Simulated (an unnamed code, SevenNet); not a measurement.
Lattice parameter a (Å) of 26 elemental solids other than molecular ones, computed with the machine-learned potential SevenNet-0 (trained on PBE and PBE+U data) and with PBE in the unnamed code (plane waves, PAW). The set holds measured phases with no doubt noted on the run or the magnetic state but for the caveats below. 19 more of the class have both values but aren't in it, for one of these reasons: built or high-temperature cells, doubts on the run or the magnetic state, unlike cells, values of zero, layered or molecular crystals, cells that aren't cubic. Solids without a value at one level (not run, failed, or a magnetic order lost), or held back for tests, aren't counted.

All rows, in order of the shift (worked out from unrounded values):

```csv
solid,SevenNet-0,PBE,shift (%)
bcc K,5.330,5.284,-0.87
bcc Fe,2.846,2.831,-0.52
fcc Rh,3.849,3.830,-0.50
fcc Ag,4.167,4.147,-0.48
fcc Au,4.171,4.158,-0.32
fcc Pd,3.955,3.943,-0.31
bcc Nb,3.320,3.310,-0.29
bcc Ba,5.036,5.021,-0.28
fcc Pt,3.979,3.970,-0.22
bcc Mo,3.167,3.161,-0.21
bcc W,3.190,3.184,-0.20
bcc Na,4.205,4.197,-0.19
fcc Ir,3.878,3.871,-0.19
bcc V,2.999,2.997,-0.07
fcc Sr,6.033,6.030,-0.05
bcc Ta,3.320,3.319,-0.04
diamond,3.571,3.572,+0.01
fcc Ca,5.524,5.526,+0.04
fcc Pb,5.038,5.040,+0.04
fcc Al,4.038,4.040,+0.05
diamond-structure Si,5.463,5.470,+0.13
bcc Li,3.428,3.435,+0.19
grey tin (α-Sn),6.643,6.655,+0.19
diamond-structure Ge,5.750,5.761,+0.19
fcc Ni,3.505,3.519,+0.41
fcc Cu,3.613,3.629,+0.46
```

The shift from SevenNet-0 to PBE has a median of -0.13 %, and eight in ten lie between -0.49 % and +0.19 %; PBE is the larger in 10 of 26.

The unnamed code's runs of these crystals have no spin polarisation, but for bcc Fe, fcc Ni.

Density-functional runs with spin start from parallel moments for bcc Fe, parallel moments for fcc Ni.

Spin–orbit coupling is left out, also for the solids with elements from indium on (bcc Ta, fcc Pt, bcc Ba, grey tin (α-Sn), bcc W, fcc Ir, fcc Pb, fcc Au); its size isn't shown.

Caveats: the gap of the solid is closed in this run (PBE: diamond-structure Ge). The unnamed code's density-functional and Hartree–Fock values are scalar-relativistic unless marked +SOC, with PAW data made under PBE.

The unnamed code is a quantum-chemistry and plane-wave program.
